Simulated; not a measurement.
Breaking the B1–H2 bond in BH (multiplicity 1 held). Energies count from the point at 1.233 Å.


R- and RO- levels are restricted; in cc, def2 and unpolarised 6-31G sets they are followed outwards from rest. U- levels take the lowest unrestricted solution at each point, which mixes spins at long bonds. Full CI gives the lowest state of the spin. Curves can end on different states.

Cores are frozen in the correlated methods.

The values were computed with Gaussian orbitals.

The comparison value is 348.5 kJ/mol (FCI/cc-pVTZ). Full CI is exact for the correlated electrons in its own basis alone.

Q: Order these levels by the size of their error in the energy at R = 4.932 Å, against full CI in the same basis, smallest first: U-MP2/cc-pVTZ, R-MP2/cc-pVTZ, U-SCS-MP2/cc-pVTZ, U-CCSD/cc-pVTZ, U-HF/cc-pVTZ. Give each level's value less the comparison value.

A: U-CCSD/cc-pVTZ (-2.6 kJ/mol), U-SCS-MP2/cc-pVTZ (-24.7 kJ/mol), U-MP2/cc-pVTZ (-30.0 kJ/mol), U-HF/cc-pVTZ (-74.0 kJ/mol), R-MP2/cc-pVTZ (134.6 kJ/mol)

Doubts at one or more of the structures used: a spin-contaminated determinant (U-MP2/cc-pVTZ, U-SCS-MP2/cc-pVTZ, U-CCSD/cc-pVTZ, U-HF/cc-pVTZ); a restricted determinant that unrestricted orbitals would lower (R-MP2/cc-pVTZ); T1 above 0.05 (U-CCSD/cc-pVTZ).
